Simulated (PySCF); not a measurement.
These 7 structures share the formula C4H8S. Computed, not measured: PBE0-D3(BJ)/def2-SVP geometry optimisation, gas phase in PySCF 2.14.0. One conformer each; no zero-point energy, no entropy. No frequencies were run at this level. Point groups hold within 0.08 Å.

Question: Rank from lowest to highest electronic energy at this level (kcal/mol).
A. trans-2,3-dimethylthiirane (`C[C@@H]1S[C@H]1C`)
B. `[CH3:1][CH2:2][C:3]([CH3:4])=[S:5]` with C1–C2–C3–C4 67°
C. 2,2-dimethylthiirane (`CC1(C)CS1`)
D. `[CH2:1]=[CH:2][S:3][CH2:4][CH3:5]` with C1–C2–S3–C4 180°, C2–S3–C4–C5 180° (ethyl vinyl sulfide)
E. `[CH2:1]1[CH2:2][CH2:3][S:4][CH2:5]1` with C5–C1–C2–C3 49°, C1–C2–C3–S4 -38°, C2–C3–S4–C5 14°, C3–S4–C5–C1 14° (tetrahydrothiophene)
F. `[CH3:1][S:2][CH:3]1[CH2:4][CH2:5]1` with C1–S2–C3–C4 145°
G. `[CH3:1]/[CH:2]=[CH:3]/[S:4][CH3:5]` with C2–C3–S4–C5 180°

Answer: E (0.0), A (10.2), C (10.7), B (13.7), G (21.8), D (24.1), F (25.1).

As drawn, the highest has a three-membered ring, which the lowest lacks. Neighbours under 2.5 kcal/mol apart (C[C@@H]1S[C@H]1C and CC1(C)CS1; C/C=C/SC and C=CSCC; C=CSCC and CSC1CC1) can change places with a better method, another conformer or zero-point energy.

```tsv
SMILES	E (Eh)	E rel (kcal/mol)	dipole (D)	point group	A, B, C (MHz)
C1CCSC1	-554.87845	0.0	2.03	C2	6041, 4373, 2801
C[C@@H]1S[C@H]1C	-554.86213	10.2	2.08	C2	5429, 3516, 2381
CC1(C)CS1	-554.86142	10.7	2.05	Cs	5545, 3491, 3015
CCC(C)=S	-554.85664	13.7	2.81	C1	6003, 2701, 2091
C/C=C/SC	-554.84364	21.8	1.45	Cs	13884, 1708, 1551
C=CSCC	-554.84010	24.1	1.73	Cs	16598, 1848, 1698
CSC1CC1	-554.83851	25.1	1.52	C1	8822, 2663, 2270
```

Question: How do the relative energies change in single points at PBE0/pcSseg-1 (no added dispersion term) on the same geometries?

Answer: 
```tsv
SMILES	PBE0-D3(BJ)/def2-SVP (kcal/mol)	PBE0/pcSseg-1 (kcal/mol)	shift
C1CCSC1	0.0	0.0	0.0
C[C@@H]1S[C@H]1C	10.2	9.1	-1.1
CC1(C)CS1	10.7	9.7	-1.0
CCC(C)=S	13.7	12.3	-1.4
C/C=C/SC	21.8	19.5	-2.3
C=CSCC	24.1	21.7	-2.4
CSC1CC1	25.1	23.9	-1.2
```

Each column counts from its own lowest isomer. The order is unchanged; the largest shift is 2.4 kcal/mol.

Wall-clock times with 13 atoms in the input: PBE0/pcSseg-1 NMR shielding (7 runs), 9.8 to 16 s each; PBE0-D3(BJ)/def2-SVP geometry optimisation (6 runs), 16 to 36 s each. They ran on one thread of Arm Neoverse V1 (where recorded). Each time covers all that its run computed. Some hosts were shared with other jobs.
